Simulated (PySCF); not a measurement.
Species: diethylphosphine, C4H11P.
Geometry (GFN2-xTB, Å), atoms numbered from 1 in this order:
```xyz
16
C4H11P angstrom
C      2.705    0.234   -0.402
C      1.350   -0.458   -0.356
P      0.149    0.461    0.735
C     -1.397   -0.454    0.235
C     -2.650    0.243    0.749
H      3.118    0.329    0.600
H      3.404   -0.336   -1.011
H      2.612    1.232   -0.826
H      0.935   -0.555   -1.364
H      1.460   -1.464    0.061
H     -0.041    1.530   -0.156
H     -1.330   -1.459    0.663
H     -1.433   -0.553   -0.854
H     -2.616    0.338    1.832
H     -2.733    1.242    0.325
H     -3.540   -0.323    0.477
```

Computed with TDDFT CAM-B3LYP/def2-SVPD, vertical, gas phase, core orbitals frozen in the response in PySCF 2.14.0, density-fitted response routines.

Transition dipole moments from the ground state, in atomic units and in the frame of the coordinates above (overall signs are arbitrary), for the states with f of 0.002 or more among the lowest 7:

| state | E (eV) | μx | μy | μz |
| --- | --- | --- | --- | --- |
| S1 | 6.309 | -0.038 | 0.472 | -0.174 |
| S2 | 6.430 | 0.789 | -0.001 | -0.170 |
| S3 | 7.424 | 0.146 | 0.376 | 0.675 |
| S4 | 7.531 | -0.010 | 0.239 | -0.050 |
| S6 | 8.007 | -0.156 | -0.223 | -0.726 |
| S7 | 8.257 | -0.219 | 0.000 | 0.047 |

(1) What oscillator strength does each state have?

(2) Label these states by symmetry in Cs.

(3) What angle do the transition dipoles of S3 and S4 make?

(4) How is the summed strength of these states shared among x, y and z?

(5) What peak molar absorption coefficient would the strongest computed level give as a lone Gaussian band 0.3 eV wide at half height?

Results:

(1) f = (2/3) ΔE |μ|² with ΔE in hartree (27.2114 eV).

```tsv
state	|μ|² (au)	|μ| (D)	f
S1	0.255	1.28	0.039
S2	0.652	2.05	0.103
S3	0.619	2.00	0.113
S4	0.060	0.62	0.011
S6	0.601	1.97	0.118
S7	0.050	0.57	0.010
```

(2) From a totally symmetric ground state, an allowed state transforms like the component of the dipole operator along its μ. Polarised normal to the mirror plane, so A″: S2 and S7. Polarised in the mirror plane, so A′: S1, S3, S4 and S6.

(3) |cos θ| = |μa·μb| / (|μa| |μb|) = 0.29, so θ ≈ 73° (taken between 0 and 90°, since the signs are arbitrary).

(4) (2/3) Σ ΔE μα² gives 0.117 for x, 0.080 for y and 0.196 for z, 0.394 in all.

(5) ε(max) = 2.175×10⁸ f / FWHM, with the width in cm⁻¹. S6: 2.175×10⁸ × 0.1178 / 2420 ≈ 11000 L mol⁻¹ cm⁻¹.

One conformer stands for the species.

Without π bonds the low states may be Rydberg-like; a valence basis with one diffuse set may place them up to an eV too high.

Run time: the TDDFT CAM-B3LYP/def2-SVPD run behind this (16 atoms in its input) took 29 s of wall time on one thread of Arm Neoverse V1, with a peak memory of 0.87 GiB. The host was shared, so the time is rough.
